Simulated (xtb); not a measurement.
**GFN1-xTB run of BH2ClO (SMILES OBCl)**

Aim: the adiabatic singlet–triplet gap of BH2ClO at GFN1-xTB, from 2 runs. 

The calculation is run with xtb 6.7.1.

6 further runs of the same task are left out: 6 set aside as unsound or not needed.

### 1 Starting point

The species is BH2ClO (5 atoms), meant as a singlet with charge 0. SMILES: `OBCl`. Geometry: relaxed at PBE0-D4/def2-TZVP. This is one conformer, not always the lowest. The run starts from this shape.

Bond lengths: O1–B2 1.340 Å, B2–Cl3 1.766 Å, O1–H4 0.963 Å, B2–H5 1.189 Å. Angles: O1–B2–Cl3 121.0°, O1–B2–H5 119.8°, Cl3–B2–H5 119.2°, B2–O1–H4 113.9°.

### 2 A geometry optimisation at GFN1-xTB

Contents of geo.gen:

```
5 C
 O B Cl H
   1  1     -0.86330000     -0.61860000     -0.00290000
   2  2      0.37900000     -0.13720000      0.13790000
   3  3      0.78860000      1.49600000     -0.39530000
   4  4     -1.47770000      0.00120000     -0.40970000
   5  4      1.22330000     -0.81510000      0.62860000
```

Started as:

```sh
xtb geo.gen --gfn 1 --chrg 0 --opt --wbo | tee run.log
```

Log:

```text
* xtb version 6.7.1
[...]
          :  # basis functions                  22          :
[...]
          :  # electrons                        18          :
[...]
          :  Hamiltonian                  GFN1-xTB          :
[...]
          :  net charge                          0          :
          :  unpaired electrons                  0          :
[...]
   *** convergence criteria satisfied after 10 iterations ***
[...]
   *** GEOMETRY OPTIMIZATION CONVERGED AFTER 7 ITERATIONS ***
[...]
   *** convergence criteria satisfied after 3 iterations ***
[...]
         ::                     SUMMARY                     ::
         :::::::::::::::::::::::::::::::::::::::::::::::::::::
         :: total energy             -11.502187292748 Eh    ::
         :: gradient norm              0.000073563174 Eh/a0 ::
         :: HOMO-LUMO gap              6.218232614463 eV    ::
         ::.................................................::
         :: SCC energy               -11.568421250626 Eh    ::
         :: -> electrostatic           0.039383504240 Eh    ::
         :: repulsion energy           0.067215366989 Eh    ::
         :: dispersion energy         -0.000981409111 Eh    ::
         :: halogen bond corr.         0.000000000000 Eh    ::
         :: add. restraining           0.000000000000 Eh    ::
         :: total charge              -0.000000000000 e     ::
         :::::::::::::::::::::::::::::::::::::::::::::::::::::
[...]
         9        2.0000           -0.4612847             -12.5522 (HOMO)
        10                         -0.2327689              -6.3340 (LUMO)
[...]
     #   Z sym  total        # sym  WBO       # sym  WBO       # sym  WBO
 ---------------------------------------------------------------------------
     1   8 O    2.159 --     2 B    1.253     4 H    0.847
     2   5 B    3.233 --     1 O    1.253     3 Cl   1.021     5 H    0.955
     3  17 Cl   1.115 --     2 B    1.021
     4   1 H    0.884 --     1 O    0.847
     5   1 H    1.002 --     2 B    0.955
 ---------------------------------------------------------------------------
[...]
          | TOTAL ENERGY              -11.502187292748 Eh   |
          | GRADIENT NORM               0.000073563174 Eh/α |
          | HOMO-LUMO GAP               6.218232614463 eV   |
           -------------------------------------------------
[...]
```

Standard error:

```text
normal termination of xtb
```

It took 0.033 s on 1 thread of Intel Xeon 6975P-C (Granite Rapids), shared host.

The path in brief:

| step | energy from the first frame kept (eV) |
| --- | --- |
| 0 | 0.0000 |
| 1 | -0.0091 |
| 2 | -0.0131 |
| 3 | -0.0139 |
| 4 | -0.0125 |
| 5 | -0.0144 |
| 6 | -0.0144 |

After the run. Bond lengths: O1–B2 1.335 Å, B2–Cl3 1.769 Å, O1–H4 0.961 Å, B2–H5 1.176 Å. Angles: O1–B2–Cl3 119.9°, O1–B2–H5 119.0°, Cl3–B2–H5 121.1°, B2–O1–H4 118.8°.

### 3 The triplet at the same level

Contents of .CHRG:

```
0
```

Contents of .UHF:

```
2
```

geo.gen is that of step 2.

Started as:

```sh
xtb --json --gfn1 --opt --cycles 100 --parallel 1 -- geo.gen | tee xtb.out
```

Log:

```text
* xtb version 6.7.1
[...]
[WARNING] Please study the warnings concerning your input carefully
-1- prog_main_parseArguments: The use of '--gfn1' is discouraged, please use '--gfn 1' next time
########################################################################
[...]
          :  # basis functions                  22          :
[...]
          :  # electrons                        18          :
[...]
          :  Hamiltonian                  GFN1-xTB          :
[...]
          :  net charge                          0          :
          :  unpaired electrons                  2          :
[...]
   *** convergence criteria satisfied after 11 iterations ***
[...]
   *** GEOMETRY OPTIMIZATION CONVERGED AFTER 25 ITERATIONS ***
[...]
   *** convergence criteria satisfied after 3 iterations ***
[...]
         ::                     SUMMARY                     ::
         :::::::::::::::::::::::::::::::::::::::::::::::::::::
         :: total energy             -11.314317447014 Eh    ::
         :: gradient norm              0.000131609673 Eh/a0 ::
         :: HOMO-LUMO gap              4.997139527410 eV    ::
         ::.................................................::
         :: SCC energy               -11.357136171689 Eh    ::
         :: -> electrostatic           0.039304873654 Eh    ::
         :: repulsion energy           0.043787117224 Eh    ::
         :: dispersion energy         -0.000968392549 Eh    ::
         :: halogen bond corr.         0.000000000000 Eh    ::
         :: add. restraining           0.000000000000 Eh    ::
         :: total charge              -0.000000000000 e     ::
         :::::::::::::::::::::::::::::::::::::::::::::::::::::
[...]
        10        1.0000           -0.3048454              -8.2953 (HOMO)
        11                         -0.1212039              -3.2981 (LUMO)
[...]
     #   Z sym  total        # sym  WBO       # sym  WBO       # sym  WBO
 ---------------------------------------------------------------------------
     1   8 O    2.108 --     2 B    1.123     4 H    0.861
     2   5 B    2.636 --     1 O    1.123     3 Cl   0.847     5 H    0.620
     3  17 Cl   1.181 --     2 B    0.847     5 H    0.240
     4   1 H    0.921 --     1 O    0.861
     5   1 H    0.905 --     2 B    0.620     3 Cl   0.240
 ---------------------------------------------------------------------------
[...]
          | TOTAL ENERGY              -11.314317447014 Eh   |
          | GRADIENT NORM               0.000131609673 Eh/α |
          | HOMO-LUMO GAP               4.997139527410 eV   |
           -------------------------------------------------
[...]
```

Standard error:

```text
normal termination of xtb
```

Wall time 0.066 s (1 thread of Intel Xeon 6975P-C (Granite Rapids), shared host).

The path in brief:

| step | energy from the first frame kept (eV) |
| --- | --- |
| 0 | 0.0000 |
| 1 | -0.2845 |
| 2 | -0.3378 |
| 3 | -0.3842 |
| 4 | -1.1442 |
| 5 | -0.1916 |
| 6 | -1.2173 |
| 7 | -1.3733 |
| 8 | -1.4169 |
| 9 | -1.5304 |
| 10 | -1.5441 |
| 11 | -1.5599 |
| 12 | -1.5861 |
| 13 | -1.6185 |
| 14 | -1.6303 |
| 15 | -1.6387 |
| 16 | -1.6476 |
| 17 | -1.6694 |
| 18 | -1.6832 |
| 19 | -1.6881 |
| 20 | -1.6897 |
| 21 | -1.6916 |
| 22 | -1.6919 |
| 23 | -1.6919 |
| 24 | -1.6919 |

After the run. Bond lengths: O1–B2 1.401 Å, B2–Cl3 1.895 Å, O1–H4 0.960 Å, B2–H5 1.287 Å. Angles: O1–B2–Cl3 115.6°, O1–B2–H5 103.8°, Cl3–B2–H5 84.9°, B2–O1–H4 115.5°.

### 4 What came out

At GFN1-xTB:

| quantity | value |
| --- | --- |
| singlet: total energy at the end | -11.50219 Eh |
| singlet: dipole moment | 1.59 D |
| singlet: HOMO energy | -12.55 eV |
| singlet: LUMO energy | -6.33 eV |
| singlet: HOMO–LUMO gap | 6.22 eV |
| singlet: dispersion energy | -2.58 kJ/mol |
| triplet: total energy at the end | -11.31432 Eh |
| triplet: dipole moment | 1.94 D |
| triplet: HOMO energy (partly filled) | -8.30 eV |
| triplet: LUMO energy | -3.30 eV |
| triplet: dispersion energy | -2.54 kJ/mol |
| adiabatic energy of the triplet above the singlet (no zero-point term) | 5.112 eV |

The method runs without spin polarisation, so open shells lack the exchange term that lowers high spin: such gaps come out too high and can have the wrong sign. The adiabatic energy of the triplet above the singlet (no zero-point term) is 5.11 eV (118 kcal/mol). The optimisation (singlet) took 7 steps and changed the energy by -0.014 eV. Mulliken charges (singlet) run from -0.53 on O1 to +0.48 on B2. The optimisation (triplet) took 25 steps and changed the energy by -1.692 eV. Mulliken charges (triplet) run from -0.55 on O1 to +0.33 on H4.
